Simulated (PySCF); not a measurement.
Molecule: `InChI=1S/C6H8/c1-3-5-6-4-2/h3-4H,1-2H3`.

Structure with atom numbers: `[CH3:1][CH:2]=[C:3]=[C:4]=[CH:5][CH3:6]`. Each H is labelled by its parent atom.

Geometry PBE0-D3(BJ)/def2-SVP throughout; GIAO in PySCF, gas phase, one conformer, non-relativistic; equivalent atoms averaged; functional PBE0.

For orientation, def2-TZVP gives these absolute shieldings σ: C3/C4 12.0, C2/C5 76.9, C1/C6 165.3, H(C2)/H(C5) 25.83, H(C1)/H(C6) 29.56 ppm.

A run gave: C3/C4 37.0, C2/C5 98.2, C1/C6 178.6, H(C2)/H(C5) 26.90, H(C1)/H(C6) 30.61 ppm (absolute shieldings σ).

Which basis set was used in that run?
A. def2-SVP
B. 6-31G
C. STO-3G
D. pcSseg-1

## Answers

B. C3/C4 tells them apart best: 6-31G gives 37.0, STO-3G gives 88.7, pcSseg-1 gives 7.7, def2-SVP gives 27.0 ppm.

Cost: 5 timed runs behind this (inputs of 14 atoms) took 4.5 to 39 s of wall time each (median 8 s), on one thread (processor not recorded).
